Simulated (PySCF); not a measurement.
Tetrahydrothiophene, C₄H₈S.
Atom-mapped SMILES: `[CH2:1]1[CH2:2][CH2:3][S:4][CH2:5]1` (hydrogens: H6, H7 on C1; H8, H9 on C2; H10, H11 on C3; H12, H13 on C5)

The same species was optimised twice, with GFN2-xTB and with PBE0-D3(BJ)/def2-SVP (PySCF), and the same property calculations (PySCF, gas phase) were run on both structures.

```csv
coordinate,GFN2-xTB,PBE0-D3(BJ)/def2-SVP,change
C3–H11 (Å),1.088,1.099,+0.011
C5–H13 (Å),1.088,1.099,+0.011
C2–H8 (Å),1.090,1.102,+0.012
C1–H6 (Å),1.090,1.102,+0.012
C1–H7 (Å),1.092,1.103,+0.011
C2–H9 (Å),1.092,1.103,+0.011
C3–H10 (Å),1.091,1.101,+0.010
C5–H12 (Å),1.091,1.101,+0.010
C2–C3 (Å),1.519,1.523,+0.004
C1–C5 (Å),1.520,1.523,+0.003
C1–C2 (Å),1.525,1.523,-0.002
S4–C5 (Å),1.831,1.832,+0.001
C3–S4 (Å),1.832,1.832,0.000
S4–C3–H10 (°),107.7,109.2,+1.5
S4–C5–H12 (°),107.7,109.3,+1.6
H10–C3–H11 (°),109.4,108.1,-1.3
H12–C5–H13 (°),109.4,108.1,-1.3
H8–C2–H9 (°),108.7,107.4,-1.3
H6–C1–H7 (°),108.6,107.5,-1.1
S4–C5–H13 (°),108.4,109.1,+0.7
S4–C3–H11 (°),108.4,109.1,+0.7
```

Rotational constants: A = 6090, B = 4394, C = 2824 MHz (GFN2-xTB) against A = 6041, B = 4373, C = 2801 MHz (PBE0-D3(BJ)/def2-SVP). Point groups within 0.08 Å: C2 and C2. Atoms that the bonding makes alike are paired by their places after alignment.

On the GFN2-xTB structure: lowest singlet, TDDFT (eV) 5.17 [PBE0/def2-SVPD]; lowest triplet, Tamm–Dancoff (eV) 4.70 [PBE0/def2-SVPD]; isotropic polarisability (au) 66.0 [PBE0/def2-SVPD]; HOMO (eV) -6.13 [PBE0/def2-SVPD]; LUMO (eV) 0.62 [PBE0/def2-SVPD]; dipole (D) 2.21 [PBE0/def2-SVPD]; HOMO (eV) -6.12 [PBE0/pcSseg-1]; LUMO (eV) 1.17 [PBE0/pcSseg-1]; dipole (D) 2.19 [PBE0/pcSseg-1]; GIAO shielding of C1/C2 (mean) (ppm) 152.6 [PBE0/pcSseg-1]; GIAO shielding of C3/C5 (mean) (ppm) 150.1 [PBE0/pcSseg-1]; GIAO shielding of S4 (ppm) 525.6 [PBE0/pcSseg-1].

What do these properties become on the PBE0-D3(BJ)/def2-SVP structure?

```json
{"property": "lowest singlet, TDDFT (eV)", "level": "PBE0/def2-SVPD", "on GFN2-xTB": "5.17", "on PBE0-D3(BJ)/def2-SVP": "5.19", "change": "+0.02"}
{"property": "lowest triplet, Tamm–Dancoff (eV)", "level": "PBE0/def2-SVPD", "on GFN2-xTB": "4.70", "on PBE0-D3(BJ)/def2-SVP": "4.72", "change": "+0.02"}
{"property": "isotropic polarisability (au)", "level": "PBE0/def2-SVPD", "on GFN2-xTB": "66.0", "on PBE0-D3(BJ)/def2-SVP": "66.8", "change": "+0.8"}
{"property": "HOMO (eV)", "level": "PBE0/def2-SVPD", "on GFN2-xTB": "-6.13", "on PBE0-D3(BJ)/def2-SVP": "-6.16", "change": "-0.03"}
{"property": "LUMO (eV)", "level": "PBE0/def2-SVPD", "on GFN2-xTB": "0.62", "on PBE0-D3(BJ)/def2-SVP": "0.60", "change": "-0.02"}
{"property": "dipole (D)", "level": "PBE0/def2-SVPD", "on GFN2-xTB": "2.21", "on PBE0-D3(BJ)/def2-SVP": "2.19", "change": "-0.02"}
{"property": "energy, GFN2-xTB geometry as zero (kcal/mol)", "level": "PBE0/def2-SVPD", "on GFN2-xTB": "0.0", "on PBE0-D3(BJ)/def2-SVP": "-0.5", "change": "-0.5"}
{"property": "HOMO (eV)", "level": "PBE0/pcSseg-1", "on GFN2-xTB": "-6.12", "on PBE0-D3(BJ)/def2-SVP": "-6.15", "change": "-0.03"}
{"property": "LUMO (eV)", "level": "PBE0/pcSseg-1", "on GFN2-xTB": "1.17", "on PBE0-D3(BJ)/def2-SVP": "1.16", "change": "-0.01"}
{"property": "dipole (D)", "level": "PBE0/pcSseg-1", "on GFN2-xTB": "2.19", "on PBE0-D3(BJ)/def2-SVP": "2.17", "change": "-0.02"}
{"property": "energy, GFN2-xTB geometry as zero (kcal/mol)", "level": "PBE0/pcSseg-1", "on GFN2-xTB": "0.0", "on PBE0-D3(BJ)/def2-SVP": "-0.3", "change": "-0.3"}
{"property": "GIAO shielding of C1/C2 (mean) (ppm)", "level": "PBE0/pcSseg-1", "on GFN2-xTB": "152.6", "on PBE0-D3(BJ)/def2-SVP": "151.2", "change": "-1.4"}
{"property": "GIAO shielding of C3/C5 (mean) (ppm)", "level": "PBE0/pcSseg-1", "on GFN2-xTB": "150.1", "on PBE0-D3(BJ)/def2-SVP": "148.1", "change": "-2.0"}
{"property": "GIAO shielding of S4 (ppm)", "level": "PBE0/pcSseg-1", "on GFN2-xTB": "525.6", "on PBE0-D3(BJ)/def2-SVP": "522.9", "change": "-2.7"}
```

The heavy atoms differ by 0.008 Å rms after alignment (one structure mirrored). Among all bonds C1–H6, C1–H7, C2–H8, C2–H9, C3–H11 and C5–H13 change most and about equally (+0.011 to +0.012 Å). Changes are differences of the printed values. Neither structure is proved a minimum here.

Wall-clock times with 13 atoms in the input: PBE0/pcSseg-1 NMR shielding (2 runs), 9.5 to 9.8 s each; PBE0-D3(BJ)/def2-SVP geometry optimisation, 16 s; TDDFT PBE0/def2-SVPD (2 runs), 15 to 52 s each. They ran on one thread of Arm Neoverse N1 or Arm Neoverse V1 (where recorded). The times give a sense of scale, and aren't a controlled comparison. Some hosts were shared, so the times are rough.
